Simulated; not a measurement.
Program: an electronic-structure code.

The input (input.yaml):

```yaml
crystal:
  periodic: [false, false, false]
  atoms:
    - { symbol: "N", position_ang: [-0.767029, -0.620973, -0.558659] }
    - { symbol: C, position_ang: [0.069897, 0.30144, 0.116573] }
    - { symbol: O, position_ang: [1.260169, -0.287645, 0.586892] }
    - { symbol: H, position_ang: [-1.612081, -0.102675, -0.866315] }
    - { symbol: H, position_ang: [0.324768, 1.164228, -0.556125] }
    - { symbol: H, position_ang: [-0.474706, 0.769232, 0.980024] }
    - { symbol: H, position_ang: [1.198982, -1.223617, 0.29761] }
magnetization:
  spin_polarized: true
  initial_magnetization: 2
basis:
  gaussian: { orbitals: "6-31G*" }
hamiltonian:
  xc: pbe
  dispersion: d4
md:
  timestep: 0.5
  n_steps: 25
  ensemble: nve_milne
  temperature: 3000.0
  initial_velocities: maxwell_boltzmann
  seed: 79218
  masses: [{ species: H, mass: 2.014 }]
```

Run as:

```bash
$ dft run input.yaml --threads 1 --pin off --max-ram 2048MiB --backend cpu --events-out ev --progress --plain --runs-dir out
```

Q: What happens when this is run?

A: The input was rejected before any iteration.

```
Error: a molecule whose nuclei and cores have a total charge of 25 cannot have a net charge of 0 together with 2 unpaired electrons
```

Run time: the PBE-D4/6-31G* dynamics run behind this (7 atoms in its input) lasted 0.03 s of wall time on one thread of Arm Neoverse V1. The host was shared, so the time is rough. The program was a development build.
